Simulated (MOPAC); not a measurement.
# One shape, several levels: C2H3NO2 (SMILES N#COCO)

We compute a comparison of 6 runs (MNDO, PM6, PM6-D3H4, PM6-ORG, PM7, RM1) of C2H3NO2. 

Program for the calculation: MOPAC 23.2.5.

3 further runs of the same task are left out: 3 set aside as unsound or not needed.

### Step 1. The molecule

The species is C2H3NO2 (8 atoms), meant as a singlet with charge 0. As SMILES, `N#COCO`. Geometry: relaxed at GFN2-xTB. This is one conformer, not always the lowest.

Bond lengths: N1–C2 1.143 Å, C2–O3 1.278 Å, O3–C4 1.432 Å, C4–O5 1.372 Å, C4–H6 1.096 Å, C4–H7 1.099 Å, O5–H8 0.966 Å. Angles: N1–C2–O3 177.2°, C2–O3–C4 118.4°, O3–C4–O5 112.6°, O3–C4–H6 110.2°, O3–C4–H7 103.7°, O5–C4–H6 106.8°, O5–C4–H7 113.2°, C4–O5–H8 110.8°, H6–C4–H7 110.4°.

### Step 2. Energy and forces at MNDO (run 1)

Input file c2h3no2.mop:

```
MNDO 1SCF BONDS DISP GRADIENTS AUX(PRECISION=6) THREADS=1
C2H3NO2

N -2.236570 1 0.273900 1 1.474730 1
C -1.134190 1 0.290070 1 1.174740 1
O 0.111110 1 0.338290 1 0.893120 1
C 0.578370 1 -0.385470 1 -0.250290 1
O 0.239160 1 0.222260 1 -1.432700 1
H 0.135150 1 -1.387670 1 -0.270760 1
H 1.664460 1 -0.449280 1 -0.092210 1
H 0.642510 1 1.097890 1 -1.496640 1
```

The run is started by

```
$ mopac c2h3no2.mop
```

c2h3no2.out:

```text
MOPAC v23.2.5
MNDO CALCULATION RESULTS
[...]
           Empirical Formula: C2 H3 N O2  =     8 atoms
      MOLECULAR POINT GROUP   :   C1
[...]
     SCF FIELD WAS ACHIEVED
[...]
                              SUM =        -47.58697 KCAL/MOL = FINAL HEAT OF FORMATION
          TOTAL ENERGY            =      -1148.75146 EV
          ELECTRONIC ENERGY       =      -3223.00432 EV
          CORE-CORE REPULSION     =       2074.25286 EV
          COSMO AREA              =        103.51 SQUARE ANGSTROMS
          COSMO VOLUME            =         85.58 CUBIC ANGSTROMS
          GRADIENT NORM           =        111.58940          =       39.45281 PER ATOM
          IONIZATION POTENTIAL    =         11.868107 EV
          HOMO LUMO ENERGIES (EV) =        -11.868  1.454
          NO. OF FILLED LEVELS    =         14
          MOLECULAR WEIGHT        =         73.0512         POINT GROUP:  C1
[...]
              NET ATOMIC CHARGES AND DIPOLE CONTRIBUTIONS
  ATOM NO.   TYPE          CHARGE      No. of ELECS.   s-Pop       p-Pop
    1          N          -0.107728        5.1077     1.82294     3.28479
    2          C           0.057460        3.9425     1.21396     2.72858
    3          O          -0.223098        6.2231     1.79561     4.42749
    4          C           0.313722        3.6863     1.21639     2.46989
    5          O          -0.315036        6.3150     1.82164     4.49340
    6          H           0.043229        0.9568     0.95677
    7          H           0.031280        0.9687     0.96872
    8          H           0.200171        0.7998     0.79983
 DIPOLE           X         Y         Z       TOTAL
 POINT-CHG.     2.131    -0.641    -1.114     2.489
 HYBRID         1.100     0.353    -0.112     1.161
 SUM            3.231    -0.289    -1.226     3.468
[...]
 * JOB ENDED NORMALLY *
[...]
```

It took 0.04 s on 1 thread of Arm Neoverse V2, shared host.

### Step 3. Energy and forces at PM6 (run 2)

Input file calc.mop:

```
PM6 1SCF BONDS GRADIENTS DISP AUX(PRECISION=6) THREADS=1
C2H3NO2, PM6

N     -2.236570 1     0.273900 1     1.474730 1
C     -1.134190 1     0.290070 1     1.174740 1
O      0.111110 1     0.338290 1     0.893120 1
C      0.578370 1    -0.385470 1    -0.250290 1
O      0.239160 1     0.222260 1    -1.432700 1
H      0.135150 1    -1.387670 1    -0.270760 1
H      1.664460 1    -0.449280 1    -0.092210 1
H      0.642510 1     1.097890 1    -1.496640 1
```

The run is started by

```
$ mopac calc.mop
```

calc.out:

```text
MOPAC v23.2.5
PM6 CALCULATION RESULTS
[...]
           Empirical Formula: C2 H3 N O2  =     8 atoms
      MOLECULAR POINT GROUP   :   C1
[...]
     SCF FIELD WAS ACHIEVED
[...]
                              SUM =        -41.20810 KCAL/MOL = FINAL HEAT OF FORMATION
          TOTAL ENERGY            =      -1046.80151 EV
          ELECTRONIC ENERGY       =      -3068.49692 EV
          CORE-CORE REPULSION     =       2021.69541 EV
          COSMO AREA              =        103.51 SQUARE ANGSTROMS
          COSMO VOLUME            =         85.58 CUBIC ANGSTROMS
          GRADIENT NORM           =         92.02079          =       32.53426 PER ATOM
          IONIZATION POTENTIAL    =         11.799360 EV
          HOMO LUMO ENERGIES (EV) =        -11.799 -0.051
          NO. OF FILLED LEVELS    =         14
          MOLECULAR WEIGHT        =         73.0512         POINT GROUP:  C1
[...]
              NET ATOMIC CHARGES AND DIPOLE CONTRIBUTIONS
  ATOM NO.   TYPE          CHARGE      No. of ELECS.   s-Pop       p-Pop
    1          N          -0.244851        5.2449     1.81298     3.43187
    2          C           0.258233        3.7418     1.06777     2.67400
    3          O          -0.348908        6.3489     1.79930     4.54961
    4          C           0.206252        3.7937     1.10555     2.68820
    5          O          -0.490524        6.4905     1.79765     4.69287
    6          H           0.153048        0.8470     0.84695
    7          H           0.142641        0.8574     0.85736
    8          H           0.324110        0.6759     0.67589
 DIPOLE           X         Y         Z       TOTAL
 POINT-CHG.     3.287    -1.054    -1.239     3.667
 HYBRID         0.914     0.515    -0.289     1.088
 SUM            4.201    -0.539    -1.527     4.502
[...]
 * JOB ENDED NORMALLY *
[...]
```

It took 0.04 s on 1 thread of Arm Neoverse V2, shared host.

Runs 3 to 5 aren't shown in full; the table further down has their settings and results.

### Step 4. Energy and forces at RM1 (run 6)

Input file job.mop:

```
RM1 GRADIENTS 1SCF DISP BONDS AUX(PRECISION=6) T=10M THREADS=1
RM1 gradient

N     -2.236570 1     0.273900 1     1.474730 1
C     -1.134190 1     0.290070 1     1.174740 1
O      0.111110 1     0.338290 1     0.893120 1
C      0.578370 1    -0.385470 1    -0.250290 1
O      0.239160 1     0.222260 1    -1.432700 1
H      0.135150 1    -1.387670 1    -0.270760 1
H      1.664460 1    -0.449280 1    -0.092210 1
H      0.642510 1     1.097890 1    -1.496640 1
```

The run is started by

```
$ mopac job.mop
```

job.out:

```text
MOPAC v23.2.5
RM1 CALCULATION RESULTS
[...]
           Empirical Formula: C2 H3 N O2  =     8 atoms
      MOLECULAR POINT GROUP   :   C1
[...]
     SCF FIELD WAS ACHIEVED
[...]
                              SUM =        -41.93906 KCAL/MOL = FINAL HEAT OF FORMATION
          TOTAL ENERGY            =      -1134.26836 EV
          ELECTRONIC ENERGY       =      -3200.92893 EV
          CORE-CORE REPULSION     =       2066.66056 EV
          COSMO AREA              =        103.51 SQUARE ANGSTROMS
          COSMO VOLUME            =         85.58 CUBIC ANGSTROMS
          GRADIENT NORM           =        110.47805          =       39.05989 PER ATOM
          IONIZATION POTENTIAL    =         12.025001 EV
          HOMO LUMO ENERGIES (EV) =        -12.025  0.897
          NO. OF FILLED LEVELS    =         14
          MOLECULAR WEIGHT        =         73.0512         POINT GROUP:  C1
[...]
              NET ATOMIC CHARGES AND DIPOLE CONTRIBUTIONS
  ATOM NO.   TYPE          CHARGE      No. of ELECS.   s-Pop       p-Pop
    1          N          -0.171756        5.1718     1.85303     3.31873
    2          C           0.109878        3.8901     1.18302     2.70710
    3          O          -0.209109        6.2091     1.84439     4.36472
    4          C           0.184845        3.8152     1.17843     2.63672
    5          O          -0.322885        6.3229     1.84640     4.47649
    6          H           0.100914        0.8991     0.89909
    7          H           0.087816        0.9122     0.91218
    8          H           0.220298        0.7797     0.77970
 DIPOLE           X         Y         Z       TOTAL
 POINT-CHG.     2.725    -0.800    -1.248     3.102
 HYBRID         0.860     0.367    -0.102     0.940
 SUM            3.585    -0.433    -1.350     3.855
[...]
 * JOB ENDED NORMALLY *
[...]
```

Run time: 0.04 s. Hardware: 1 thread of Arm Neoverse V2, shared host.

### Step 5. Overview of the runs

| run | level | heat of formation (kcal/mol) | dipole moment (D) | HOMO energy (eV) | LUMO energy (eV) | wall time |
| --- | --- | --- | --- | --- | --- | --- |
| 1 | MNDO | -47.59 | 3.47 | -11.87 | 1.45 | 0.04 s |
| 2 | PM6 | -41.21 | 4.50 | -11.80 | -0.05 | 0.04 s |
| 3 | PM6-D3H4 | -39.83 | 4.50 | -11.80 | -0.05 | 0.04 s |
| 4 | PM6-ORG | -44.99 | 3.68 | -11.41 | 0.32 | 0.04 s |
| 5 | PM7 | -42.76 | 4.63 | -11.83 | 0.06 | 0.04 s |
| 6 | RM1 | -41.94 | 3.85 | -12.03 | 0.90 | 0.04 s |

### Step 6. Results

| quantity | value |
| --- | --- |
| run 6: total energy | -41.68359 Eh |
| run 6: dipole moment | 3.85 D |
| run 6: HOMO energy | -12.03 eV |
| run 6: LUMO energy | 0.90 eV |
| run 6: HOMO–LUMO gap | 12.92 eV |
| run 6: heat of formation at this unrelaxed shape | -41.9 kcal/mol |
| run 6: largest force on an atom | 3.854 eV/Å |

The dipole moment (its size) runs from 3.47 D (MNDO) to 4.63 D (PM7). The HOMO–LUMO gap runs from 11.73 eV (PM6-ORG) to 13.32 eV (MNDO). Force-field and semi-empirical energies have zeros of their own, so their totals don't compare. All runs together took 0.24 s, the longest 0.04 s.
